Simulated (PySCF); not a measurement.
Fill in the blanks.

Compound: C5H7S (charge -1).
InChI=1S/C5H8S/c1-4(2)5(3)6/h6H,1,3H2,2H3/p-1

Conformer (atom-mapped SMILES and torsion angles): `[CH2:1]=[C:2]([CH3:3])[C:4](=[CH2:5])[S-:6]`: C1–C2–C4–C5 -48°.

```tsv
property	level	value
point group of the GFN2-xTB geometry	GFN2-xTB	?
rotational constants A, B, C of the GFN2-xTB geometry	GFN2-xTB	?
HOMO energy	PBE0/pcSseg-1	?
LUMO energy	PBE0/pcSseg-1	?
13C chemical shifts (computed TMS as zero) by class	GIAO PBE0/pcSseg-1	182.3 (1 C), 167.6 (1 C), 99.1 (1 C), 94.1 (1 C), 28.1 (1 C) ppm
1H chemical shifts (computed TMS as zero) by class	GIAO PBE0/pcSseg-1	?
isotropic shieldings of nuclei other than C and H, by class	GIAO PBE0/pcSseg-1	?
```

The electronic properties come from PySCF, for the isolated species, density fitting. NMR classes are plain means over equivalent atoms (diastereotopic ones count apart unless rotation or inversion swaps them), as if these changed places fast; in this geometry the members of some classes differ. No diffuse functions stand in pcSseg-1, which bears on an anion's orbital energies.

The HOMO energy?

-0.06 eV.

The point group of the GFN2-xTB geometry?

C1.

The 1H chemical shifts (computed TMS as zero) by class?

4.63 (1 H), 4.60 (1 H), 4.44 (1 H), 3.95 (1 H), 2.33 (3 H) ppm.

Give the isotropic shieldings of nuclei other than C and H, by class.

451 (1 S) ppm.

What are the rotational constants A, B, C of the GFN2-xTB geometry?

4.113, 2.409, 1.736 GHz.

What is the LUMO energy?

4.22 eV.

The rotational constants make it an asymmetric top with κ = (2B − A − C)/(A − C) = -0.43, nearer the prolate limit (−1). With B = h/(8π²I), that is 505.379 GHz u Å² over I, the principal moments of inertia are 122.9, 209.8 and 291.2 u Å² (most abundant isotopes); the inertial defect Ic − Ia − Ib is -41.5 u Å² (zero for a rigid planar frame, negative otherwise).

One conformer stands for the species.

The PBE0/pcSseg-1 NMR shielding run behind this (13 atoms in its input) took 12 s of wall time on one thread (processor not recorded).
